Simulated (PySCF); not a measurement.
C₃H₄FNO.
Numbering: `[CH3:1][O:2][C@H:3]([F:4])[C:5]#[N:6]` (hydrogens: H7, H8, H9 on C1; H10 on C3)

Computed by this run: PBE0-D3(BJ)/def2-SVP geometry optimisation, gas phase (PySCF 2.14.0); density fitting, grid level 1; the optimiser is geomeTRIC in internal coordinates, started from a GFN2-xTB structure with every atom displaced at random (about 0.01 Å).

Step 0: E = -9411.3232 eV
```
atom  x, y, z in Å  |  force x, y, z in eV/Å
C1      1.3971   -0.2676   -0.6447   -1.344   1.976   0.032
O2     -0.0418   -0.1780   -0.7031    0.235   0.066   0.346
C3     -0.6535    0.1396    0.4806    2.159  -0.647   0.483
F4     -0.4470   -0.8933    1.3990   -0.518   0.428  -0.375
C5     -2.0665    0.3646    0.2636    1.372  -0.427   0.132
N6     -3.1780    0.5695    0.1235   -2.084   0.403  -0.262
H7      1.7151   -0.4730   -1.6562    0.234  -0.126  -0.484
H8      1.7245   -1.0226    0.0322    0.269  -0.980   0.746
H9      1.8013    0.7250   -0.3064   -0.065  -0.555  -0.250
H10    -0.1886    1.0261    0.9889   -0.257  -0.140  -0.369
```

Step 1: E = -9411.3840 eV
```
atom  x, y, z in Å  |  force x, y, z in eV/Å
C1      1.3479   -0.2272   -0.6607    0.265  -0.317   0.195
O2     -0.0531   -0.0652   -0.6574    0.587  -0.021  -0.023
C3     -0.5959    0.1727    0.5648   -0.726  -0.298  -0.556
F4     -0.5030   -0.9154    1.3808    0.239  -0.095   0.234
C5     -2.0336    0.3738    0.2696   -0.109   0.179   0.206
N6     -3.1533    0.4529   -0.0017    0.003   0.106   0.083
H7      1.6460   -0.5285   -1.6732   -0.091  -0.031   0.034
H8      1.6700   -1.0011    0.0660   -0.141   0.087  -0.248
H9      1.8772    0.7027   -0.4086   -0.046   0.277   0.035
H10    -0.1395    1.0254    1.0978    0.019   0.112   0.040
```

Task: Estimate the geometry and energy of step 2. (The exact step hangs on the optimiser's Hessian estimate; all steps are aligned on step 1, rigid shifts and turns removed.)

Result: E = -9411.4302 eV, largest force 0.455 eV/Å
```
atom  x, y, z in Å  |  force x, y, z in eV/Å
C1      1.3741   -0.2283   -0.6484    0.076   0.068   0.103
O2     -0.0313   -0.1236   -0.6915   -0.299  -0.160   0.159
C3     -0.6219    0.1238    0.5117    0.175   0.270  -0.032
F4     -0.4893   -0.9247    1.3809   -0.096  -0.087  -0.116
C5     -2.0640    0.3879    0.2837    0.274  -0.322  -0.169
N6     -3.1907    0.5371    0.0800   -0.008   0.131   0.099
H7      1.7023   -0.5248   -1.6514   -0.009   0.009  -0.010
H8      1.6991   -0.9891    0.0801   -0.026   0.011  -0.049
H9      1.8382    0.7419   -0.3881   -0.026  -0.028  -0.005
H10    -0.1540    0.9898    1.0204   -0.060   0.107   0.018
```

The energy changes by -0.0462 eV. The first-order estimate −F·Δx gives -0.1110 eV and the mean of the old and new forces, exact on a quadratic surface, -0.0463 eV. The step makes an angle of 68° with the force vector and moves no atom by more than 0.123 Å.

The cost below is that of the whole optimisation. Hardware: one thread, Arm Neoverse V1 (aarch64), on a shared host. Cost: 23 s wall, 0.43 GiB resident at most.
